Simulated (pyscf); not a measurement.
A first-order saddle from PySCF, ωB97X-D3(BJ)/def2-SVP:

```
O
B 1 1.3888
O 2 1.3487 1 121.15
H 3 0.9679 2 112.63 1 4.29
H 2 1.2046 3 119.98 4 -177.00
H 1 1.2201 2 136.46 5 85.70
H 6 1.0543 1 135.37 2 114.61
B 7 1.3343 6 72.41 1 -2.55
H 8 1.2067 7 107.59 6 116.31
H 8 1.2149 9 120.08 7 -122.16
```

Surface: singlet, charge 0. Lowest wavenumbers (cm⁻¹): 1450i, 123, 171, 222, 543.

### Question
What reaction is this the transition state of?

### Answer
HO–BH–OH + BH₃ ⇌ H₂B–O–BH–OH + H₂, a four-centre exchange read from left to right: H–O, B–H broken and B–O, H–H formed. At ωB97M-D3(BJ)/def2-TZVP it lies +11.5 kcal/mol from the left side and +37.8 kcal/mol from the right (each side as separated species at their lowest minima found). On the reactant side the descent ends in an adduct with a B–O contact, 15.6 kcal/mol under the separated species and 27.7 kcal/mol under the saddle at ωB97X-D3(BJ)/def2-TZVP. What is counted as formed (B–O) is already present as a longer contact in the reactant adduct; forming that adduct is a step of its own. One saddle was located; it need not be the lowest between these sides.
